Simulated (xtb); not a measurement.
# C4H7ClO (2-chloro-3-buten-1-ol) at GFN0-xTB, part 2 of 2

xtb 6.7.1. The steps go on from the part before.

## (3) The distorted shape, same level

File struc.tmol:

```
$coord
     -4.106476914023      0.688368645691      0.495412490558  c
     -2.067141172110      0.443403448156     -0.922808068712  c
     -0.132042723232     -1.573822498098     -0.558468871885  c
     -0.006942853782     -3.466969027010     -3.373745057830  cl
      2.905038176865     -0.306022248622     -0.020220069533  c
      3.024298792590      0.969920830725      2.299532132012  o
     -4.507590181236     -0.591410577689      2.026941028261  h
     -5.459010593201      2.174014633088      0.178637700287  h
     -1.696225728369      1.729569945838     -2.469133161971  h
     -0.652208736297     -2.837633535725      0.989594769409  h
      3.421708196599      0.943389075936     -1.597442184930  h
      4.292871940051     -1.829065916025      0.097018539238  h
      1.814798483784      2.333452715949      2.293088165927  h
$end
```

Run with:

```sh
$ xtb --json --chrg 0 --grad --gfn0 -- struc.tmol | tee out.txt
```

The log of the run:

```text
* xtb version 6.7.1
   ID    Z sym.   atoms
    1    6 c      1-3, 5
    2   17 cl     4
    3    8 o      6
    4    1 h      7-13

           -------------------------------------------------
          |                Calculation Setup                |
           -------------------------------------------------

          program call               : xtb --json --chrg 0 --grad --gfn0 -- struc.tmol
          coordinate file            : struc.tmol
          omp threads                :                     1

########################################################################
[WARNING] Please study the warnings concerning your input carefully
-1- prog_main_parseArguments: The use of '--gfn0' is discouraged, please use '--gfn 0' next time
########################################################################

           -------------------------------------------------
          |                 G F N 0 - x T B                 |
           -------------------------------------------------

      * Hamiltonian:
        H0-scaling (s, p, d)           2.000000    2.486800    2.270000
        zeta-weighting                 1.000000
      * Dispersion:
        s8                             2.850000
        a1                             0.800000
        a2                             4.600000
        s9                             0.000000
      * Repulsion:
        kExp                           1.500000
        rExp                           1.000000
      * Coulomb:
        alpha                          0.000000
        third order                    atomic
        anisotropic                    false
      * Polar bond correction:
        rad-shift                      0.053700
        strength                      -0.012900
        en-exp                         3.484700
        en-scale                       0.509700

          ...................................................
          :                      SETUP                      :
          :.................................................:
          :  # basis functions                  44          :
          :  # atomic orbitals                  43          :
          :  # shells                           27          :
          :  # electrons                        36          :
          :  electronic temp.          300.0000000     K    :
          :  accuracy                    1.0000000          :
          :  -> integral cutoff          0.2500000E+02      :
          :  -> integral neglect         0.1000000E-07      :
          ...................................................
  Checking positiv definite overlap ...  done.

         #    Occupation            Energy/Eh            Energy/eV
      -------------------------------------------------------------
         1        2.0000           -0.9714671             -26.4350
       ...           ...                  ...                  ...
        12        2.0000           -0.4991712             -13.5831
        13        2.0000           -0.4900815             -13.3358
        14        2.0000           -0.4706344             -12.8066
        15        2.0000           -0.4453226             -12.1178
        16        2.0000           -0.4410378             -12.0013
        17        2.0000           -0.4362119             -11.8699
        18        2.0000           -0.4088184             -11.1245 (HOMO)
        19                         -0.2662779              -7.2458 (LUMO)
        20                         -0.2190543              -5.9608
        21                         -0.1670929              -4.5468
        22                         -0.1480768              -4.0294
        23                         -0.1338848              -3.6432
       ...                                ...                  ...
        43                          0.5425193              14.7627
      -------------------------------------------------------------
                  HL-Gap            0.1425405 Eh            3.8787 eV
             Fermi-level            0.0000000 Eh            0.0000 eV

 EHT (total)                   0 d,  0 h,  0 min,  0.002 sec
 EHT setup                      ...        0 min,  0.000 sec (  2.349%)
 Coordination number            ...        0 min,  0.000 sec (  1.218%)
 EEQ model density              ...        0 min,  0.000 sec (  1.646%)
 D4 Dispersion                  ...        0 min,  0.000 sec (  6.322%)
 Integral evaluation            ...        0 min,  0.001 sec ( 28.787%)
 Cholesky factorization         ...        0 min,  0.000 sec (  1.478%)
 Zeroth order Hamiltonian       ...        0 min,  0.000 sec ( 13.977%)
 Gradient calculation           ...        0 min,  0.001 sec ( 40.884%)

         :::::::::::::::::::::::::::::::::::::::::::::::::::::
         ::                     SUMMARY                     ::
         :::::::::::::::::::::::::::::::::::::::::::::::::::::
         :: total energy             -19.832320805316 Eh    ::
         :: gradient norm              0.056953121344 Eh/a0 ::
         :: HOMO-LUMO gap              3.878724072190 eV    ::
         ::.................................................::
         :: H0 energy                -19.976603167090 Eh    ::
         :: repulsion energy           0.213802741078 Eh    ::
         :: electrostat energy        -0.053107957730 Eh    ::
         :: -> Gsolv                   0.000000000000 Eh    ::
         ::    -> Gsasa                0.000000000000 Eh    ::
         ::    -> Gshift               0.000000000000 Eh    ::
         :: dispersion energy         -0.003835520487 Eh    ::
         :: short-range corr.         -0.012576901086 Eh    ::
         :: add. restraining           0.000000000000 Eh    ::
         :: total charge              -0.000000000000 e     ::
         :::::::::::::::::::::::::::::::::::::::::::::::::::::

           -------------------------------------------------
          |                Property Printout                |
           -------------------------------------------------

    * Orbital Energies and Occupations

         #    Occupation            Energy/Eh            Energy/eV
      -------------------------------------------------------------
         1        2.0000           -0.9714671             -26.4350
       ...           ...                  ...                  ...
         6        2.0000           -0.5931192             -16.1396
         7        2.0000           -0.5588392             -15.2068
         8        2.0000           -0.5491506             -14.9431
         9        2.0000           -0.5300530             -14.4235
        10        2.0000           -0.5232023             -14.2371
        11        2.0000           -0.5171626             -14.0727
        12        2.0000           -0.4991712             -13.5831
        13        2.0000           -0.4900815             -13.3358
        14        2.0000           -0.4706344             -12.8066
        15        2.0000           -0.4453226             -12.1178
        16        2.0000           -0.4410378             -12.0013
        17        2.0000           -0.4362119             -11.8699
        18        2.0000           -0.4088184             -11.1245 (HOMO)
        19                         -0.2662779              -7.2458 (LUMO)
        20                         -0.2190543              -5.9608
        21                         -0.1670929              -4.5468
        22                         -0.1480768              -4.0294
        23                         -0.1338848              -3.6432
        24                         -0.1245789              -3.3900
        25                         -0.1178314              -3.2064
        26                         -0.0921519              -2.5076
        27                         -0.0856871              -2.3317
        28                         -0.0764538              -2.0804
        29                         -0.0651997              -1.7742
       ...                                ...                  ...
        43                          0.5425193              14.7627
      -------------------------------------------------------------
                  HL-Gap            0.1425405 Eh            3.8787 eV
             Fermi-level            0.0000000 Eh            0.0000 eV

     #   Z          covCN         q      C6AA      α(0)
     1   6 c        2.838    -0.338    39.633    10.284
     2   6 c        2.931    -0.078    31.560     9.184
     3   6 c        3.670     0.054    22.236     6.836
     4  17 cl       0.938    -0.221   104.077    15.595
     5   6 c        3.580     0.040    22.899     7.014
     6   8 o        1.656    -0.528    23.314     6.531
     7   1 h        0.926     0.171     1.256     1.753
     8   1 h        0.926     0.168     1.278     1.768
     9   1 h        0.925     0.123     1.586     1.969
    10   1 h        0.924     0.098     1.801     2.099
    11   1 h        0.923     0.084     1.942     2.179
    12   1 h        0.924     0.118     1.627     1.995
    13   1 h        0.805     0.307     0.700     1.315

 Mol. C6AA /au·bohr⁶  :       2000.359720
 Mol. C8AA /au·bohr⁸  :      53571.973264
 Mol. α(0) /au        :         68.521331

Wiberg/Mayer (AO) data.
largest (>0.10) Wiberg bond orders for each atom

 ---------------------------------------------------------------------------
     #   Z sym  total        # sym  WBO       # sym  WBO       # sym  WBO
 ---------------------------------------------------------------------------
     1   6 c    3.992 --     2 c    1.959     8 h    0.978     7 h    0.976
     2   6 c    3.985 --     1 c    1.959     3 c    1.041     9 h    0.969
     3   6 c    3.917 --     2 c    1.041    10 h    0.973     4 cl   0.947
                             5 c    0.887
     4  17 cl   1.066 --     3 c    0.947
     5   6 c    3.951 --     6 o    1.040    12 h    0.982    11 h    0.977
                             3 c    0.887
     6   8 o    2.119 --     5 c    1.040    13 h    0.982
     7   1 h    0.985 --     1 c    0.976
     8   1 h    0.988 --     1 c    0.978
     9   1 h    0.986 --     2 c    0.969
    10   1 h    0.990 --     3 c    0.973
    11   1 h    0.993 --     5 c    0.977
    12   1 h    1.006 --     5 c    0.982
    13   1 h    0.986 --     6 o    0.982
 ---------------------------------------------------------------------------

Topologies differ in total number of bonds
Writing topology from bond orders to xtbtopo.mol

 dipole moment from electron density (au)
     X       Y       Z
  -0.2502   0.6408   0.2131  total (Debye):    1.830

           -------------------------------------------------
          | TOTAL ENERGY              -19.832320805316 Eh   |
          | GRADIENT NORM               0.056953121344 Eh/α |
          | HOMO-LUMO GAP               3.878724072190 eV   |
           -------------------------------------------------

------------------------------------------------------------------------
------------------------------------------------------------------------
 total:
 * wall-time:     0 d,  0 h,  0 min,  0.008 sec
 *  cpu-time:     0 d,  0 h,  0 min,  0.008 sec
 * ratio c/w:     1.000 speedup
 SCF:
 * wall-time:     0 d,  0 h,  0 min,  0.002 sec
 *  cpu-time:     0 d,  0 h,  0 min,  0.002 sec
 * ratio c/w:     0.999 speedup
```

Standard error:

```text
normal termination of xtb
```

Wall time 0.021 s (1 thread of AMD EPYC 9R45 (Zen 5), shared host).

## (4) Outcome

This closing draws on all 2 parts.

Level: GFN0-xTB.

| quantity | value |
| --- | --- |
| first shape: total energy | -19.84949 Eh |
| first shape: dipole moment | 1.76 D |
| first shape: HOMO energy | -11.21 eV |
| first shape: LUMO energy | -7.23 eV |
| first shape: HOMO–LUMO gap | 3.98 eV |
| first shape: dispersion energy | -10.25 kJ/mol |
| first shape: largest force on an atom | 0.405 eV/Å |
| first shape: mean polarisability (D4 model) | 68.3 bohr³ |
| distorted shape: total energy | -19.83232 Eh |
| distorted shape: dipole moment | 1.83 D |
| distorted shape: HOMO energy | -11.12 eV |
| distorted shape: LUMO energy | -7.25 eV |
| distorted shape: HOMO–LUMO gap | 3.88 eV |
| distorted shape: dispersion energy | -10.07 kJ/mol |
| distorted shape: largest force on an atom | 1.968 eV/Å |
| distorted shape: mean polarisability (D4 model) | 68.5 bohr³ |
| energy change with the C3–C5 bond stretched from 1.535 to 1.765 Å | 0.467 eV |

**Reading.** With the C3–C5 bond stretched from 1.535 to 1.765 Å the energy rises by 0.47 eV (10.8 kcal/mol). The first shape isn't relaxed at this level, so the change isn't measured from a minimum. The largest force (first shape) is 0.40 eV/Å: the shape isn't a stationary point for this species at this level.
